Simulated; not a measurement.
Cohesive energy (eV/atom) of 26 elemental solids other than molecular ones, computed with r²SCAN (plane waves, PAW) and with HSE06 (plane waves, PAW). The set holds measured phases with no doubt noted on the run or the magnetic state but for the caveats below. 24 more of the class have both values but aren't in it, for one of these reasons: built or high-temperature cells, doubts on the run or the magnetic state, unlike cells, values of zero, layered or molecular crystals. Solids without a value at one level (not run, failed, or a magnetic order lost), or held back for tests, aren't counted.

All rows, in order of the shift (worked out from unrounded values):

```csv
solid,r²SCAN,HSE06,shift (eV/atom)
fcc Cu,3.89,3.08,-0.81
fcc Au,3.43,2.92,-0.51
fcc Ag,2.87,2.38,-0.49
hcp Lu,4.30,4.00,-0.30
hcp Zn,1.47,1.18,-0.29
fcc Ca,2.08,1.81,-0.28
bcc Ba,2.04,1.77,-0.27
fcc Sr,1.79,1.57,-0.22
hcp Cd,1.07,0.87,-0.20
α-phase Ga,2.84,2.64,-0.20
hcp Mg,1.71,1.52,-0.19
fcc Al,3.59,3.42,-0.17
diamond-structure Ge,3.88,3.72,-0.16
hcp Tl,2.09,1.97,-0.11
hcp Be,3.80,3.70,-0.10
grey tin (α-Sn),3.26,3.16,-0.10
diamond-structure Si,4.67,4.58,-0.09
body-centred tetragonal In,2.40,2.32,-0.08
bcc Na,1.08,1.04,-0.03
fcc Pb,2.82,2.79,-0.03
bcc Li,1.58,1.55,-0.02
bcc K,0.85,0.84,-0.01
bcc Rb,0.75,0.75,0.00
bcc Cs,0.68,0.69,+0.01
α-phase B,6.19,6.21,+0.02
diamond,7.50,7.64,+0.14
```

The shift from r²SCAN to HSE06 has a median of -0.13 eV/atom, and eight in ten lie between -0.40 eV/atom and 0.00 eV/atom; HSE06 is the larger in 3 of 26. Each level is at its own cell, so the shift holds the change of volume too.

The program's runs of these crystals have no spin polarisation.

Spin–orbit coupling is left out, also for the solids with elements from indium on (body-centred tetragonal In, bcc Ba, grey tin (α-Sn), hcp Tl, bcc Cs, fcc Pb, hcp Lu, fcc Au); its size isn't shown.

Free atoms are spin-polarised, in the lowest state found; at levels without +SOC their spin–orbit coupling is left out. Each level is taken at its own relaxed cell. The program's density-functional and Hartree–Fock values are scalar-relativistic unless marked +SOC, with PAW data made under PBE.
